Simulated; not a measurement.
# C3H8O2 (dimethoxymethane), step by step

Aim: a geometry optimisation (singlet C3H8O2, HF/6-31G**), then a structure relaxation (singlet C3H8O2, HF/6-31G**), then a transition-state search (singlet C3H8O2, HF/6-31G**), then vibrational wavenumbers (singlet C3H8O2, HF/6-31G**), then a single-point energy (singlet C3H8O2, MP2/3-21G) of C3H8O2 and its partners. 

The results are computed with an electronic-structure code.

### 1 The structure to begin with

The species is C3H8O2 (13 atoms), typed as a singlet with charge 0. As SMILES, `COCOC`. Geometry: relaxed at PBE0-D4/def2-TZVP. The run starts from this shape.

Bond lengths: C1–O2 1.409 Å, O2–C3 1.392 Å, C3–O4 1.392 Å, O4–C5 1.409 Å, C1–H6 1.090 Å, C1–H7 1.098 Å, C1–H8 1.095 Å, C3–H9 1.098 Å, C3–H10 1.098 Å, C5–H11 1.090 Å, C5–H12 1.098 Å, C5–H13 1.095 Å. Some angles: C1–O2–C3 113.2°, O2–C3–O4 113.9°, C3–O4–C5 113.2°, O2–C1–H6 107.2°, O2–C1–H7 110.9°, O2–C1–H8 111.8°, O2–C3–H9 110.9°, O2–C3–H10 105.4°, O4–C3–H9 105.4°, O4–C3–H10 110.9°.

### 2 A structure relaxation at HF/6-31G(d,p) (Cartesian functions) (run 1)

Input file input.yaml:

```yaml
basis:
  gaussian:
    orbitals: 6-31G_st__st_.json
crystal:
  periodic: [false, false, false]
  atoms:
    - {symbol: C, position_ang: [-1.024400, -0.789300, 1.349800]}
    - {symbol: O, position_ang: [0.262200, -0.255300, 1.139700]}
    - {symbol: C, position_ang: [0.811400, -0.614800, -0.087400]}
    - {symbol: O, position_ang: [0.154100, -0.062300, -1.182600]}
    - {symbol: C, position_ang: [0.296400, 1.336700, -1.267600]}
    - {symbol: H, position_ang: [-1.339600, -0.485400, 2.347600]}
    - {symbol: H, position_ang: [-1.007500, -1.886200, 1.298200]}
    - {symbol: H, position_ang: [-1.743500, -0.416400, 0.613700]}
    - {symbol: H, position_ang: [0.761800, -1.701400, -0.234500]}
    - {symbol: H, position_ang: [1.856200, -0.280600, -0.049300]}
    - {symbol: H, position_ang: [-0.214200, 1.657300, -2.175200]}
    - {symbol: H, position_ang: [1.355300, 1.620400, -1.333200]}
    - {symbol: H, position_ang: [-0.147600, 1.842600, -0.404500]}
hamiltonian:
  xc: hf
relax: {}
```

The basis set 6-31G** is read from a file made from the Basis Set Exchange's data (not shown).

Command:

```bash
dft run input.yaml --threads 1 --pin off --max-ram 2610MiB --events-out events.jsonl --progress --plain --runs-dir runs
```

Standard output:

```text
Warning: RAYON_NUM_THREADS=1 ignored (pool sized by the plan → 1); use --threads N
The last accepted step is kept in runs//last_step.txt (removed where the run ends without a failure and the disk answers)
[... 37 lines left out ...]
Total energy: -7291.75410193 eV, -267.9670207174 hartree
[... 13 lines left out ...]
Dipole moment:    -0.044110     0.033332     0.004831 e Å
```

Run time: 25 s. Hardware: 1 thread of Intel Xeon Platinum 8259CL at 2.50GHz (Skylake/Cascade Lake), shared host; peak memory 0.24 GiB.

Step by step:

```tsv
step	energy from the first frame kept (eV)	largest force (eV/Å)
1	0.0000	0.7095
2	-0.0267	0.2078
3	-0.0291	0.0231
4	-0.0292	0.0076
```

After the run. Bond lengths: C1–O2 1.401 Å, O2–C3 1.382 Å, C3–O4 1.382 Å, O4–C5 1.401 Å, C1–H6 1.081 Å, C1–H7 1.088 Å, C1–H8 1.084 Å, C3–H9 1.086 Å, C3–H10 1.086 Å, C5–H11 1.081 Å, C5–H12 1.088 Å, C5–H13 1.084 Å. Some angles: C1–O2–C3 114.9°, O2–C3–O4 113.4°, C3–O4–C5 114.9°, O2–C1–H6 107.2°, O2–C1–H7 111.0°, O2–C1–H8 111.6°, O2–C3–H9 110.9°, O2–C3–H10 105.9°, O4–C3–H9 105.9°, O4–C3–H10 110.9°.

### 3 Rotamer: a geometry optimisation at HF/6-31G(d,p) (Cartesian functions) (run 2)

Input file input.yaml:

```yaml
basis:
  gaussian:
    orbitals: 6-31G_st__st_.json
crystal:
  periodic: [false, false, false]
  atoms:
    - {symbol: C, position_ang: [2.732681, -1.339068, -1.408932]}
    - {symbol: O, position_ang: [2.038553, -0.652539, -2.424561]}
    - {symbol: C, position_ang: [0.655382, -0.733010, -2.294188]}
    - {symbol: O, position_ang: [0.154100, -0.062300, -1.182600]}
    - {symbol: C, position_ang: [0.296400, 1.336700, -1.267600]}
    - {symbol: H, position_ang: [3.796058, -1.249395, -1.629156]}
    - {symbol: H, position_ang: [2.458228, -2.402380, -1.395472]}
    - {symbol: H, position_ang: [2.530493, -0.913985, -0.420789]}
    - {symbol: H, position_ang: [0.333991, -1.775830, -2.175725]}
    - {symbol: H, position_ang: [0.249136, -0.309898, -3.221921]}
    - {symbol: H, position_ang: [-0.214200, 1.657300, -2.175200]}
    - {symbol: H, position_ang: [1.355300, 1.620400, -1.333200]}
    - {symbol: H, position_ang: [-0.147600, 1.842600, -0.404500]}
hamiltonian:
  xc: hf
relax: {}
```

The basis set 6-31G** is read from a file made from the Basis Set Exchange's data (not shown).

Command:

```bash
dft run input.yaml --threads 1 --pin off --max-ram 2610MiB --events-out events.jsonl --progress --plain --runs-dir runs
```

Standard output, cut to the lines that bear on the results:

```text
Warning: RAYON_NUM_THREADS=1 ignored (pool sized by the plan → 1); use --threads N
[... 1 set-up line as earlier in the session ...]
[... 37 lines left out ...]
Total energy: -7291.75408033 eV, -267.9670199236 hartree
[... 13 lines left out ...]
Dipole moment:     0.031832     0.027547     0.034990 e Å
```

It took 21 s on 1 thread of Intel Xeon Platinum 8259CL at 2.50GHz (Skylake/Cascade Lake), shared host; peak memory 0.24 GiB.

Steps, from the record of the run:

```tsv
step	energy from the first frame kept (eV)	largest force (eV/Å)
1	0.0000	0.7087
2	-0.0602	0.2717
3	-0.0643	0.0434
4	-0.0645	0.0105
```

After the run. Bond lengths: C1–O2 1.401 Å, O2–C3 1.382 Å, C3–O4 1.382 Å, O4–C5 1.401 Å, C1–H6 1.081 Å, C1–H7 1.088 Å, C1–H8 1.084 Å, C3–H9 1.086 Å, C3–H10 1.086 Å, C5–H11 1.088 Å, C5–H12 1.084 Å, C5–H13 1.081 Å. Some angles: C1–O2–C3 114.9°, O2–C3–O4 113.4°, C3–O4–C5 114.9°, O2–C1–H6 107.2°, O2–C1–H7 111.0°, O2–C1–H8 111.6°, O2–C3–H9 110.9°, O2–C3–H10 105.9°, O4–C3–H9 105.9°, O4–C3–H10 110.9°.

### 4 Saddle: a saddle-point search at HF/6-31G(d,p) (Cartesian functions) (run 3)

Input file in.yaml:

```yaml
crystal:
  periodic: [false, false, false]
  atoms:
    - symbol: C
      position_ang: [-1.026720, -0.784754, 1.345889]
    - symbol: O
      position_ang: [0.260206, -0.277677, 1.126028]
    - symbol: C
      position_ang: [0.821280, -0.622286, -0.088512]
    - symbol: O
      position_ang: [0.176861, -0.055628, -1.171237]
    - symbol: C
      position_ang: [0.291983, 1.337205, -1.262931]
    - symbol: H
      position_ang: [-1.328041, -0.474543, 2.337032]
    - symbol: H
      position_ang: [-1.030491, -1.872168, 1.300318]
    - symbol: H
      position_ang: [-1.735868, -0.403698, 0.619467]
    - symbol: H
      position_ang: [0.777859, -1.695911, -0.244355]
    - symbol: H
      position_ang: [1.856503, -0.298387, -0.041123]
    - symbol: H
      position_ang: [-0.220208, 1.642067, -2.165211]
    - symbol: H
      position_ang: [1.335573, 1.638659, -1.330822]
    - symbol: H
      position_ang: [-0.158337, 1.832421, -0.409844]
basis:
  gaussian:
    orbitals: 6-31G_st__st_.json
hamiltonian:
  xc: hf
saddle:
  max_steps: 80
  final_atoms:
    - {symbol: C, position_ang: [2.732528, -1.336053, -1.403509]}
    - {symbol: O, position_ang: [2.023175, -0.681244, -2.418306]}
    - {symbol: C, position_ang: [0.648133, -0.744550, -2.300198]}
    - {symbol: O, position_ang: [0.158468, -0.049472, -1.211258]}
    - {symbol: C, position_ang: [0.306969, 1.341292, -1.285114]}
    - {symbol: H, position_ang: [3.784415, -1.240808, -1.635580]}
    - {symbol: H, position_ang: [2.473823, -2.392585, -1.366289]}
    - {symbol: H, position_ang: [2.537922, -0.895615, -0.431954]}
    - {symbol: H, position_ang: [0.317559, -1.770742, -2.171899]}
    - {symbol: H, position_ang: [0.250349, -0.342281, -3.226869]}
    - {symbol: H, position_ang: [-0.201283, 1.741915, -2.160242]}
    - {symbol: H, position_ang: [1.351326, 1.629907, -1.326751]}
    - {symbol: H, position_ang: [-0.144863, 1.758830, -0.395874]}
```

The basis set 6-31G** is read from a file made from the Basis Set Exchange's data (not shown).

Command:

```bash
dft run in.yaml --threads 1 --pin off --max-ram 2610MiB --events-out events.jsonl --progress --plain --runs-dir runs
```

Standard output:

```text
Warning: RAYON_NUM_THREADS=1 ignored (pool sized by the plan → 1); use --threads N
[... 386 lines left out ...]
Total energy: -7291.68376933 eV, -267.9644360422 hartree
[... 13 lines left out ...]
Dipole moment:    -0.024006     0.049655     0.019179 e Å
```

Run time: 3.9 min. Hardware: 1 thread of Intel Xeon Platinum 8259CL at 2.50GHz (Skylake/Cascade Lake), shared host; peak memory 0.24 GiB.

Steps, from the record of the run:

```tsv
step	energy from the first frame kept (eV)	largest force (eV/Å)
1	0.0000	1.7330
2	-0.1115	0.4504
3	-0.1160	0.2740
4	-0.1146	0.2582
5	-0.1150	0.2683
6	-0.1158	0.1818
7	-0.1154	0.1818
8	-0.1171	0.0920
9	-0.1169	0.0258
10	-0.1169	0.0230
11	-0.1170	0.0026
```

After the run. Bond lengths: C1–O2 1.400 Å, O2–C3 1.381 Å, C3–O4 1.381 Å, O4–C5 1.405 Å, C1–H6 1.081 Å, C1–H7 1.088 Å, C1–H8 1.084 Å, C3–H9 1.086 Å, C3–H10 1.085 Å, C5–H11 1.085 Å, C5–H12 1.084 Å, C5–H13 1.084 Å. Some angles: C1–O2–C3 115.0°, O2–C3–O4 113.3°, C3–O4–C5 116.1°, O2–C1–H6 107.2°, O2–C1–H7 111.0°, O2–C1–H8 111.6°, O2–C3–H9 111.0°, O2–C3–H10 105.8°, O4–C3–H9 105.8°, O4–C3–H10 111.2°.

### 5 Saddle: the harmonic vibrations at HF/6-31G(d,p) (Cartesian functions) (run 4)

Input file in.yaml:

```yaml
crystal:
  periodic: [false, false, false]
  atoms:
    - {symbol: C, position_ang: [-0.666885, -0.754806, 1.565738]}
    - {symbol: O, position_ang: [0.553863, -0.355891, 1.007527]}
    - {symbol: C, position_ang: [0.722214, -0.686376, -0.323149]}
    - {symbol: O, position_ang: [-0.152455, -0.027740, -1.165083]}
    - {symbol: C, position_ang: [0.024852, 1.361240, -1.275716]}
    - {symbol: H, position_ang: [-0.650118, -0.469489, 2.608731]}
    - {symbol: H, position_ang: [-0.794020, -1.833674, 1.497137]}
    - {symbol: H, position_ang: [-1.506258, -0.274020, 1.075602]}
    - {symbol: H, position_ang: [0.547485, -1.745667, -0.485428]}
    - {symbol: H, position_ang: [1.753092, -0.443877, -0.560118]}
    - {symbol: H, position_ang: [0.257664, 1.612258, -2.305180]}
    - {symbol: H, position_ang: [0.822479, 1.716921, -0.633584]}
    - {symbol: H, position_ang: [-0.891314, 1.866421, -0.991778]}
basis:
  gaussian: {orbitals: 6-31G_st__st_.json}
phonons: {temperatures: {t_min: 200, t_max: 1000, t_step: 200}}
hamiltonian: {xc: hf}
```

The basis set 6-31G** is read from a file made from the Basis Set Exchange's data (not shown).

Command:

```bash
dft run in.yaml --threads 1 --pin off --max-ram 2610MiB --events-out events.jsonl --progress --plain --runs-dir runs
```

Standard output:

```text
Warning: RAYON_NUM_THREADS=1 ignored (pool sized by the plan → 1); use --threads N
[... 418 lines left out ...]
WARN: phonons: modes at or below zero, which the zero-point energy, F, S and C_V leave out: 1, the lowest at -180.46 cm⁻¹. A minimum has none, and a first-order saddle one
Total energy: -7291.68377097 eV, -267.9644361024 hartree
[... 13 lines left out ...]
Dipole moment:    -0.024009     0.049654     0.019179 e Å
Vibrations: -180.46 106.05 147.53 225.21 339.08 482.69 667.68 1022.08 1050.79 1195.79 1259.06 1281.01 1289.90 1321.18 1357.94 1385.12 1465.16 1568.77 1613.07 1622.34 1626.21 1636.32 1643.43 1647.35 1668.64 3167.23 3184.25 3199.67 3241.76 3246.01 3255.26 3266.91 3289.30 cm⁻¹, zero-point energy 3.314891 eV
```

Wall time 4.3 min (1 thread of Intel Xeon Platinum 8259CL at 2.50GHz (Skylake/Cascade Lake), shared host); peak memory 0.24 GiB.

### 6 Saddle: a single-point energy at MP2/3-21G (run 5)

in.yaml: that of step 5 with these lines changed.

```diff
@@ -17,4 +17,4 @@
 basis:
-  gaussian: {orbitals: 6-31G_st__st_.json}
-phonons: {temperatures: {t_min: 200, t_max: 1000, t_step: 200}}
-hamiltonian: {xc: hf}
+  gaussian: {orbitals: 3-21G.json}
+total_charge: 0
+correlation: {method: mp2}
```

The basis set 3-21G is read from a file made from the Basis Set Exchange's data (not shown).

Command:

```bash
dft run in.yaml --threads 1 --pin off --max-ram 2610MiB --events-out events.jsonl --progress --plain --runs-dir runs
```

Standard output:

```text
Warning: RAYON_NUM_THREADS=1 ignored (pool sized by the plan → 1); use --threads N
Functional definition: HF
  name "HF"
  exchange = exact_x
  correlation = 0
712 factors; integrals over basis functions are off by at most 1.0e-3 eV
mean field evaluation 1: about -7248.6170 eV, gradient 2.8e1 eV
mean field evaluation 2: about -7249.1962 eV, gradient 2.9e1 eV
mean field evaluation 4: about -7250.9412 eV, gradient 2.9e0 eV
mean field evaluation 8: about -7250.9645 eV, gradient 1.2e-1 eV
mean field -7250.96451478 eV, -266.4680310381 hartree, gradient 2.5e-6 eV, S^2 0.000000; 0 other end points of the search recorded, 0 dependent functions left out
5 core orbitals not correlated: weight in the atoms' cores, before any rotation towards them, 1.000 or more for the frozen orbitals, at most 0.000 for the correlated occupied ones
reference -7250.96451478 eV, -266.4680310381 hartree; 16, 16 occupied and 40, 40 virtual orbitals, 712 factors
second order -13.57637741 eV of doubles, -0.00000000 eV of singles
Total energy: -7264.54089220 eV, -266.9669537056 hartree
```

Run time: 0.75 s. Hardware: 1 thread of Intel Xeon Platinum 8259CL at 2.50GHz (Skylake/Cascade Lake), shared host; peak memory 0.12 GiB.

### 7 Summary of results

| quantity | value |
| --- | --- |
| run 1, HF/6-31G**: total energy at the end | -267.96702 Eh |
| run 1, HF/6-31G**: dipole moment | 0.27 D |
| rotamer: total energy at the end | -267.96702 Eh |
| rotamer: dipole moment | 0.26 D |
| saddle, run 3: total energy at the end | -267.96444 Eh |
| saddle, run 3: dipole moment | 0.28 D |
| saddle, run 4: total energy | -267.96444 Eh |
| saddle, run 4: dipole moment | 0.28 D |
| saddle, run 4: largest force on an atom | 0.003 eV/Å |
| saddle, run 4: lowest harmonic wavenumber | 180i cm⁻¹ (imaginary) |
| saddle, run 4: highest harmonic wavenumber | 3289 cm⁻¹ |
| saddle, run 5: total energy | -266.96695 Eh |
| saddle, run 5: correlation energy (5 core orbitals frozen) | -498.9 mEh |

The optimisation (run 1, HF/6-31G**) took 3 steps and changed the energy by -0.029 eV. Mulliken charges (run 1, HF/6-31G**) run from -0.63 on O4 to +0.40 on C3; they depend strongly on the basis. The optimisation (rotamer) took 3 steps and changed the energy by -0.064 eV. 1 mode is imaginary (lowest 180i cm⁻¹): a first-order saddle point. Mulliken charges (saddle, run 4) run from -0.64 on O4 to +0.40 on C3; they depend strongly on the basis.
